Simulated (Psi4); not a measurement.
# SiH4S (SMILES [SiH3]S): MP3/aug-cc-pVDZ

What is the vertical singlet–triplet gap of SiH4S at MP3/aug-cc-pVDZ? 

The results are computed with Psi4 1.11.

3 further runs of the same task are left out: 3 set aside as unsound or not needed.

**1. The molecule**

SiH4S: 6 atoms, total charge 0, spin state singlet. As SMILES, `[SiH3]S`. The shape is that of a PBE0-D4/def2-TZVP optimisation.

Bond lengths: Si1–S2 2.137 Å, Si1–H3 1.485 Å, Si1–H4 1.482 Å, Si1–H5 1.485 Å, S2–H6 1.344 Å. Angles: Si1–S2–H6 94.7°, S2–Si1–H3 111.6°, S2–Si1–H4 104.8°, S2–Si1–H5 111.6°, H3–Si1–H4 110.0°, H3–Si1–H5 108.8°, H4–Si1–H5 110.0°.

**2. The energy at MP3/aug-cc-pVDZ**

Input file job.py:

```python
import psi4

psi4.set_memory('1600 MB')
psi4.set_num_threads(1)
psi4.set_output_file('run.log', False)

geom = psi4.geometry("""
Si    -0.32087550    -0.49775386    -0.82392059
S      1.71454851    -0.02381055     2.63201055
H     -3.07987564    -0.14040665    -0.45655783
H      0.20522426    -3.13373283    -1.61099152
H      0.56653989     1.28728144    -2.79887336
H      0.99418491     2.38729101     2.97121639
units au
symmetry c1
no_reorient
no_com
""")

psi4.set_options({
    'puream': True,
    'e_convergence': 1e-09,
    'd_convergence': 1e-08,
    'scf_type': 'pk',
    'num_frozen_docc': 10,
    'mp_type': 'conv',
})

energy_value, wavefunction = psi4.energy('mp3/aug-cc-pVDZ', return_wfn=True)
print(f'mp3/aug-cc-pVDZ energy: {energy_value:.10f} Eh')
```

Launch:

```sh
$ python job.py
```

run.log:

```text
[...]
  Running in c1 symmetry.
[...]
  Nuclear repulsion =   89.238634662862651
[...]
  Multiplicity = 1
[...]
  Nalpha       = 17
  Nbeta        = 17
[...]
    Number of basis functions: 90
[...]
   @RHF iter   1:  -688.77437827149140   -4.05287e-01   2.12473e-03 ADIIS/DIIS
[...]
   @RHF iter  10:  -688.81489715581824   -1.02318e-11   6.09036e-09 DIIS
[...]
    Orbital Energies [Eh]
    ---------------------
    Doubly Occupied:
       1A    -91.957253     2A    -68.815147     3A     -8.961402
       4A     -6.643227     5A     -6.642204     6A     -6.640092
       7A     -6.160641     8A     -4.267324     9A     -4.266505
      10A     -4.266196    11A     -0.977049    12A     -0.719752
      13A     -0.560025    14A     -0.504205    15A     -0.487489
      16A     -0.452518    17A     -0.379020
[...]
  @RHF Final Energy:  -688.81489715581824
   => Energetics <=
    Nuclear Repulsion Energy =             89.2386346628626512
    One-Electron Energy =               -1130.7069652104355555
    Two-Electron Energy =                 352.6534333917545041
    Total Energy =                       -688.8148971558182438
[...]
 Multipole Moments:
 ------------------------------------------------------------------------------------
     Multipole            Electronic (a.u.)      Nuclear  (a.u.)        Total (a.u.)
 ------------------------------------------------------------------------------------
 L = 1.  Multiply by 2.5417464519 to convert [e a0] to [Debye]
 Dipole X            :        -21.9107623           21.6265926           -0.2841697
 Dipole Y            :          7.2273254           -6.9490899            0.2782355
 Dipole Z            :        -28.9558848           28.6820742           -0.2738106
 Magnitude           :                                                    0.4828454
[...]
	SCS-MP2 Total Energy (a.u.)        :  -689.07813228781833
	SOS-MP2 Total Energy (a.u.)        :  -689.08173748045181
[...]
	SOS-PI-MP2 Total Energy (a.u.)     :  -689.10226365926985
[...]
	MP2 Total Energy (a.u.)            :  -689.07092190255116
[...]
	SCS-MP3 Total Energy (a.u.)        :  -689.08718633971409
[...]
	MP3 Total Energy (a.u.)            :  -689.10713811013431
[...]
```

The script printed:

```text
mp3/aug-cc-pVDZ energy: -689.1071381101 Eh
```

It took 20 s on 1 thread of Intel Xeon Platinum 8175M at 2.50GHz (Skylake/Cascade Lake), shared host; peak memory 0.69 GiB.

**3. The triplet, same level**

Input file run_ase.py:

```python
import numpy as np
from ase.calculators.psi4 import Psi4
from ase import Atoms

a = Atoms(['Si', 'S', 'H', 'H', 'H', 'H'], positions=[
    [-0.169800, -0.263400, -0.436000],
    [0.907300, -0.012600, 1.392800],
    [-1.629800, -0.074300, -0.241600],
    [0.108600, -1.658300, -0.852500],
    [0.299800, 0.681200, -1.481100],
    [0.526100, 1.263300, 1.572300],
])
calc = Psi4(atoms=a, method='mp3', basis='aug-cc-pVDZ', memory='1600MB', num_threads=1, charge=0, multiplicity=3, label='psi4-calc', reference='uhf')
calc.psi4.set_options({'puream': True, 'e_convergence': 1e-09, 'd_convergence': 1e-08, 'scf_type': 'pk', 'num_frozen_docc': 10, 'maxiter': 200, 'mp_type': 'conv'})
a.calc = calc

print(f'energy: {a.get_potential_energy():.6f} eV')
```

Launch:

```sh
$ python run_ase.py
```

psi4-calc.dat:

```text
[...]
  Running in c1 symmetry.
[...]
  Nuclear repulsion =   89.238634659737230
[...]
  Multiplicity = 3
[...]
  Nalpha       = 18
  Nbeta        = 16
[...]
    Number of basis functions: 90
[...]
   @UHF iter   1:  -688.53779409656102   -1.68703e-01   2.11144e-03 ADIIS/DIIS
[...]
   @UHF iter  22:  -688.62092280957359   -3.61524e-11   9.80251e-09 DIIS
[...]
   @S^2 Observed:                2.014906425E+00
[...]
    Orbital Energies [Eh]
    ---------------------
    Alpha Occupied:
       1A    -92.068318     2A    -68.850544     3A     -9.073766
       4A     -6.767214     5A     -6.750926     6A     -6.748318
       7A     -6.197268     8A     -4.303693     9A     -4.302586
      10A     -4.302577    11A     -1.104422    12A     -0.764257
      13A     -0.642160    14A     -0.576619    15A     -0.540920
      16A     -0.515650    17A     -0.505136    18A     -0.147738
    Alpha Virtual:
      19A      0.030223    20A      0.043994    21A      0.047784
      22A      0.069982    23A      0.072625    24A      0.081110
      25A      0.083979    26A      0.101902    27A      0.112372
[...]
  @UHF Final Energy:  -688.62092280957359
   => Energetics <=
    Nuclear Repulsion Energy =             89.2386346597372295
    One-Electron Energy =               -1128.3883227455385168
    Two-Electron Energy =                 350.5287652762277162
    Total Energy =                       -688.6209228095735853
  UHF NO Occupations:
  HONO-2 :   16  A 1.9954608
  HONO-1 :   17  A 1.0000000
[...]
 Multipole Moments:
 ------------------------------------------------------------------------------------
     Multipole            Electronic (a.u.)      Nuclear  (a.u.)        Total (a.u.)
 ------------------------------------------------------------------------------------
 L = 1.  Multiply by 2.5417464519 to convert [e a0] to [Debye]
 Dipole X            :          2.0070515           -2.0300002           -0.0229487
 Dipole Y            :         -1.8434485            0.6412655           -1.2021830
 Dipole Z            :          2.0080936           -2.7723104           -0.7642168
 Magnitude           :                                                    1.4247098
[...]
	SCS-MP2 Total Energy (a.u.)        :  -688.86394529050392
	SOS-MP2 Total Energy (a.u.)        :  -688.86632875581142
[...]
	SOS-PI-MP2 Total Energy (a.u.)     :  -688.88520613629123
[...]
	MP2 Total Energy (a.u.)            :  -688.85917835988903
[...]
	SCS-MP3 Total Energy (a.u.)        :  -688.87344118891133
[...]
	MP3 Total Energy (a.u.)            :  -688.89716195351889
[...]
```

The script printed:

```text
energy: -18745.846605 eV
```

It took 28 s on 1 thread of Intel Xeon Platinum 8175M at 2.50GHz (Skylake/Cascade Lake), shared host; peak memory 0.73 GiB.

**4. What came out**

Level: MP3/aug-cc-pVDZ, 10 core orbitals frozen.

```
                                                           quantity          value
                                              singlet: total energy  -689.10714 Eh
                       singlet: HOMO energy (Hartree–Fock orbitals)      -10.31 eV
                       singlet: LUMO energy (Hartree–Fock orbitals)        0.96 eV
                     singlet: HOMO–LUMO gap (Hartree–Fock orbitals)       11.28 eV
              singlet: correlation energy (10 core orbitals frozen)     -292.2 mEh
                                              triplet: total energy  -688.89716 Eh
triplet: HOMO energy (Hartree–Fock orbitals) (highest over α and β)       -4.02 eV
 triplet: LUMO energy (Hartree–Fock orbitals) (lowest over α and β)       -1.87 eV
              triplet: correlation energy (10 core orbitals frozen)     -276.2 mEh
                         triplet: ⟨S²⟩ of the reference determinant          2.015
                   vertical energy of the triplet above the singlet       5.714 eV
```

In words: At this shape the triplet lies 5.71 eV (132 kcal/mol) above the singlet.
